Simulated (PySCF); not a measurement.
# Substituent effects on chemical shifts

Parent skeleton `[cH:1]1[cH:2][n:3][s:4][cH:5]1`; one hydrogen on atom 1 is replaced by X. Hydrogens on one atom are averaged.

- shieldings: GIAO PBE0/pcSseg-1
- structure optimised with PBE0-D3(BJ)/def2-SVP
- program: PySCF
- one conformer, non-relativistic, equivalent nuclei averaged, no solvent model

Scale: ¹³C (σ = 184.41 ppm), ¹H (σ = 31.27 ppm) vs TMS; NH3 for ¹⁵N (σ = 265.67 ppm); ³³S (σ = 495.66 ppm) against CS2 (reference shieldings calculated alike).

Parent (X = H): C1 127.1, C2 160.8, N3 352.0, S4 403.6, C5 155.9, H(C2) 8.52, H(C5) 8.48 ppm. Effects are Δδ = δ(X) − δ(H), positive for deshielding.

Question: Give Δδ (ppm) for X = NH2, OH, Cl.

Answer: 
```tsv
X	SMILES	C1	C2	N3	S4	C5	H(C2)	H(C5)
NH2	Nc1cnsc1	+20.5	-8.5	+1.2	-29.0	-30.6	-0.60	-1.47
OH	Oc1cnsc1	+30.9	-7.6	+2.8	-44.1	-30.3	-0.33	-1.40
Cl	Clc1cnsc1	+6.2	+0.2	+0.2	-7.2	-4.9	-0.25	-0.30
```

Question: Which position responds most, and to which substituents?

Answer: S4: from -44.1 ppm with OH to -7.2 ppm with Cl.

Experimental scales use liquid or dissolved standards, which lie at an offset from isolated NH3 (liquid NH3: subtract about 20 ppm). Unscaled 15N shifts of sp2 nitrogen come out 20 to 40 ppm too high even then.

Run times: 4 timed runs behind this (PBE0/pcSseg-1 NMR shielding; inputs of 8 to 10 atoms) took 7.8 to 9.7 s of wall time each, on one thread (processor not recorded).
